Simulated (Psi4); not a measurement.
**C2ClFO (SMILES O=C=C(F)Cl) at HF/aug-cc-pVDZ**

Aim: the vertical singlet–triplet gap of C2ClFO at HF/aug-cc-pVDZ, from 2 runs. 

The results are computed with Psi4 1.11.

1 further run of the same task is left out (set aside as unsound or not needed).

## Step 1: The structure to begin with

C2ClFO has 5 atoms, charge 0, and is taken as a singlet. SMILES: `O=C=C(F)Cl`. The shape is that of a GFN2-xTB optimisation.

Bond lengths: O1–C2 1.161 Å, C2–C3 1.304 Å, C3–F4 1.345 Å, C3–Cl5 1.736 Å. Angles: O1–C2–C3 175.5°, C2–C3–F4 124.3°, C2–C3–Cl5 119.5°, F4–C3–Cl5 116.2°.

## Step 2: A single-point energy at HF/aug-cc-pVDZ

Input file c2clfo.xyz:

```xyz
5
C2ClFO
O     -1.002990    -0.767880     1.590460
C     -0.386740    -0.413190     0.672780
C      0.265680     0.078810    -0.343610
F      1.193360    -0.595910    -1.046840
Cl    -0.069310     1.698180    -0.872800
```

Input file job.py:

```python
import psi4

psi4.set_memory(1600000000)
psi4.set_num_threads(1)
psi4.core.set_output_file('psi4.out', False)

with open('c2clfo.xyz') as f:
    atoms = ''.join(f.readlines()[2:])
molecule = psi4.geometry('0 1\n' + atoms + 'symmetry c1\nno_reorient\nno_com')

psi4.set_options({
    'basis': 'aug-cc-pVDZ',
    'puream': True,
    'e_convergence': 1e-09,
    'd_convergence': 1e-08,
    'scf_type': 'pk',
})

E, wfn = psi4.energy('scf', molecule=molecule, return_wfn=True)
psi4.oeprop(wfn, 'MAYER_INDICES', 'WIBERG_LOWDIN_INDICES', 'QUADRUPOLE', title='SCF')
print(f'scf energy: {E:.10f} Eh')
```

Started as:

```sh
$ python job.py
```

psi4.out:

```text
[...]
  Running in c1 symmetry.
[...]
  Nuclear repulsion =  193.684345942116039
[...]
  Multiplicity = 1
[...]
  Nalpha       = 23
  Nbeta        = 23
[...]
    Number of basis functions: 119
[...]
   @RHF iter   1:  -709.41154549999794   -5.89687e-01   3.34635e-03 ADIIS/DIIS
[...]
   @RHF iter  13:  -709.48830999400252   -1.22782e-11   9.73528e-09 DIIS
[...]
    Orbital Energies [Eh]
    ---------------------
    Doubly Occupied:
       1A   -104.885178     2A    -26.368812     3A    -20.675781
       4A    -11.424370     5A    -11.409381     6A    -10.610099
       7A     -8.078015     8A     -8.074415     9A     -8.073990
      10A     -1.674023    11A     -1.510194    12A     -1.195902
      13A     -1.049349    14A     -0.828866    15A     -0.767075
      16A     -0.746129    17A     -0.741761    18A     -0.672878
      19A     -0.638744    20A     -0.603408    21A     -0.532461
      22A     -0.503682    23A     -0.374190
[...]
  @RHF Final Energy:  -709.48830999400252
   => Energetics <=
    Nuclear Repulsion Energy =            193.6843459421160389
    One-Electron Energy =               -1363.4679044620945660
    Two-Electron Energy =                 460.2952485259759214
    Total Energy =                       -709.4883099940025204
[...]
 Multipole Moments:
 ------------------------------------------------------------------------------------
     Multipole            Electronic (a.u.)      Nuclear  (a.u.)        Total (a.u.)
 ------------------------------------------------------------------------------------
 L = 1.  Multiply by 2.5417464519 to convert [e a0] to [Debye]
 Dipole X            :         -1.5480471            1.5338718           -0.0141753
 Dipole Y            :        -28.9321834           29.0196737            0.0874904
 Dipole Z            :         18.0277159          -18.0666510           -0.0389352
 Magnitude           :                                                    0.0968063
 L = 2.  Multiply by 1.3450342976 to convert [e a0^2] to [Debye ang]
 Quadrupole XX       :       -105.9243677           79.5185874          -26.4057803
 Quadrupole XY       :          3.6165943           -4.1256913           -0.5090970
[...]
```

The script printed:

```text
scf energy: -709.4883099940 Eh
```

It took 6.6 s on 1 thread of AMD EPYC 9R45 (Zen 5), shared host; peak memory 0.66 GiB.

## Step 3: The triplet at the same level

Input file calc.dat:

```
memory 1600 MB

molecule m {
  0 3
  O     -1.002990    -0.767880     1.590460
  C     -0.386740    -0.413190     0.672780
  C      0.265680     0.078810    -0.343610
  F      1.193360    -0.595910    -1.046840
  Cl    -0.069310     1.698180    -0.872800
  symmetry c1
}

set globals {
  reference     uhf
  puream        true
  e_convergence 1e-09
  d_convergence 1e-08
  scf_type      pk
  maxiter       200
}

result, w = energy('scf/aug-cc-pVDZ', return_wfn=True)
oeprop(w, 'WIBERG_LOWDIN_INDICES', 'MULLIKEN_CHARGES', 'DIPOLE', title='SCF')
print_variables()
```

Started as:

```sh
$ psi4 -n 1 calc.dat calc.out
```

calc.out:

```text
[...]
  Running in c1 symmetry.
[...]
  Nuclear repulsion =  193.684345942116039
[...]
  Multiplicity = 3
[...]
  Nalpha       = 24
  Nbeta        = 22
[...]
    Number of basis functions: 119
[...]
   @UHF iter   1:  -709.31059649595261   -4.88738e-01   3.78763e-03 ADIIS/DIIS
[...]
   @UHF iter  20:  -709.43234432913232   -2.72848e-12   5.24591e-09 DIIS
[...]
   @S^2 Observed:                2.053747458E+00
[...]
    Orbital Energies [Eh]
    ---------------------
    Alpha Occupied:
       1A   -104.890933     2A    -26.386688     3A    -20.662711
       4A    -11.469725     5A    -11.353806     6A    -10.617016
       7A     -8.085062     8A     -8.082647     9A     -8.080584
      10A     -1.701709    11A     -1.510627    12A     -1.229122
      13A     -1.086816    14A     -0.858527    15A     -0.784103
      16A     -0.780345    17A     -0.763888    18A     -0.700615
      19A     -0.677116    20A     -0.638774    21A     -0.566195
      22A     -0.517856    23A     -0.431415    24A     -0.324784
    Alpha Virtual:
      25A      0.057548    26A      0.073260    27A      0.087274
[...]
  @UHF Final Energy:  -709.43234432913232
   => Energetics <=
    Nuclear Repulsion Energy =            193.6843459421160389
    One-Electron Energy =               -1363.3974298313314648
    Two-Electron Energy =                 460.2807395600829636
    Total Energy =                       -709.4323443291323201
  UHF NO Occupations:
  HONO-2 :   22  A 1.9819223
  HONO-1 :   23  A 1.0000000
[...]
 Multipole Moments:
 ------------------------------------------------------------------------------------
     Multipole            Electronic (a.u.)      Nuclear  (a.u.)        Total (a.u.)
 ------------------------------------------------------------------------------------
 L = 1.  Multiply by 2.5417464519 to convert [e a0] to [Debye]
 Dipole X            :          1.1428256           -1.0128163            0.1300092
 Dipole Y            :          0.6959601           -0.3692994            0.3266607
 Dipole Z            :         -1.7140779            1.3794283           -0.3346495
 Magnitude           :                                                    0.4853864
[...]
  Mulliken Charges: (a.u.)
   Center  Symbol    Alpha    Beta     Spin     Total
       1     O     4.45185  3.86353  0.58832 -0.31538
       2     C     3.15355  2.72751  0.42604  0.11895
       3     C     3.02537  2.15532  0.87006  0.81931
       4     F     4.80571  4.76382  0.04190 -0.56953
       5    CL     8.56352  8.48983  0.07369 -0.05334
   Total alpha = 24.00000, Total beta = 22.00000, Total charge = -0.00000
  Wiberg Bond Indices using Orthogonal Lowdin Orbitals:
  Total Bond Index:
[...]
```

It took 8.1 s on 1 thread of AMD EPYC 9R45 (Zen 5), shared host; peak memory 0.66 GiB.

## Step 4: Results

At HF/aug-cc-pVDZ:

| quantity | value |
| --- | --- |
| singlet: total energy | -709.48831 Eh |
| singlet: dipole moment | 0.25 D |
| singlet: HOMO energy | -10.18 eV |
| singlet: LUMO energy | 1.30 eV |
| singlet: HOMO–LUMO gap | 11.49 eV |
| triplet: total energy | -709.43234 Eh |
| triplet: dipole moment | 1.23 D |
| triplet: HOMO energy (highest over α and β) | -8.84 eV |
| triplet: LUMO energy (lowest over α and β) | 0.01 eV |
| triplet: ⟨S²⟩ | 2.054 |
| vertical energy of the triplet above the singlet | 1.523 eV |

What this shows: At this shape the triplet lies 1.52 eV (35 kcal/mol) above the singlet.
